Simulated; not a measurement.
What a trial cell of CsK relaxes into

Theory: DFT PBE, scalar-relativistic, plane waves, PAW. Cutoff 420 eV, Γ-centred k mesh, Gaussian smearing, no spin polarisation in the final step.

CsK was placed on the zinc blende structure type (F-43m, No. 216), with Cs in place of Zn, K in place of S, at a guessed volume.

```yaml
crystal:
  lattice:
    - [0.00000, 3.57924, 3.57924]
    - [3.57924, 0.00000, 3.57924]
    - [3.57924, 3.57924, 0.00000]
  atoms:
    - { symbol: K, position: [0.75000, 0.75000, 0.75000] }
    - { symbol: Cs, position: [0.00000, 0.00000, 0.00000] }
```

Cell and atoms relax at zero pressure; the relaxation can't lower the symmetry of the start. After a coarse first stage the cell is made exact in the group found at 0.06 Å.

Formation energies are uncorrected and refer to the elements' standard structures at the same level.

Q: Which crystal results?

A: It keeps F-43m (No. 216). The result has the zinc blende structure. Conventional cell: a = 10.642 Å. K has 4 Cs at 4.61 Å; around Cs lie 4 K at 4.61 Å.

```xyz
2
Lattice="0.0000 5.3208 5.3208 5.3208 0.0000 5.3208 5.3208 5.3208 0.0000" Properties=species:S:1:pos:R:3 pbc="T T T"
K     7.9812    7.9812    7.9812
Cs    0.0000    0.0000    0.0000
```

Q: What are its volume, energy, density and gap?

A: The volume per atom is 150.64 Å³, the density is 0.95 g/cm³ and the energy over the elements is 0.263 eV/atom. The gap on the 10×10×10 mesh is 0.06 eV.

The final run used a 10×10×10 mesh on its 2-atom cell and 0.10 eV smearing. A structure relaxed within its symmetry needn't be a true minimum.

Cost: 3 runs of about 1.8 core-minutes in all, on Intel Xeon Platinum 8375C (Ice Lake) (shared hosts).